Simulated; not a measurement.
The input, for the program:

```yaml
crystal:
  periodic: [false, false, false]
  atoms:
    - {symbol: Se, position_ang: [0.000000, 0.000000, 0.000000]}
    - {symbol: Mg, position_ang: [0.000000, 0.000000, 5.243000]}
basis:
  gaussian: {orbitals: pcseg-2}
total_charge: 1
magnetization: {spin_polarized: false, initial_magnetization: 1}
correlation: {active_space: {ras: {orbitals: [12, 1, 39], electrons: 22, max_holes: 2, max_particles: 2}, fixed_orbitals: true}}
```

```sh
$ dft run in.yaml --threads 1 --pin off --events-out ev --progress --plain --max-ram 2393MiB
```

(1) How does this run end?

Results:

(1) Stopped by an error. The input was made wrong on purpose (electron count of the space is wrong), so the run isn't a sound calculation of what was asked.
```
458 factors; integrals over basis functions are off by at most 1.3e-3 eV
mean field evaluation 1: about -70717.0652 eV, gradient 2.8e1 eV
mean field evaluation 2: about -70717.0696 eV, gradient 2.8e1 eV
mean field evaluation 4: about -70718.3891 eV, gradient 1.7e1 eV
mean field evaluation 8: about -70721.7216 eV, gradient 1.6e1 eV
mean field evaluation 16: about -70724.5269 eV, gradient 1.3e0 eV
mean field evaluation 32: about -70724.6153 eV, gradient 1.8e-3 eV
mean field evaluation 64: about -70725.7649 eV, gradient 2.5e-1 eV
mean field evaluation 96: about -70725.7700 eV, gradient 6.6e-3 eV
mean field evaluation 128: about -70724.5459 eV, gradient 2.5e0 eV
mean field evaluation 160: about -70725.8203 eV, gradient 4.1e-1 eV
mean field evaluation 192: about -70724.2980 eV, gradient 5.4e0 eV
mean field evaluation 224: about -70724.7755 eV, gradient 4.1e0 eV
mean field -70725.99063171 eV, -2599.1322159171 hartree, gradient 2.1e-6 eV, S^2 0.750000; 11 other end points of the search recorded, 0 dependent functions left out
reference -70725.99063171 eV, -2599.1322159171 hartree; 23, 22 occupied and 39, 40 virtual orbitals, 458 factors
Error: 22 electrons in 52 orbitals form no window around the highest filled level of the reference
```

Time and hardware: a run of the calculation behind this (2 atoms in its input) lasted 4.3 s of wall time on one thread of Arm Neoverse V1. The host was shared, and the program was a development build.
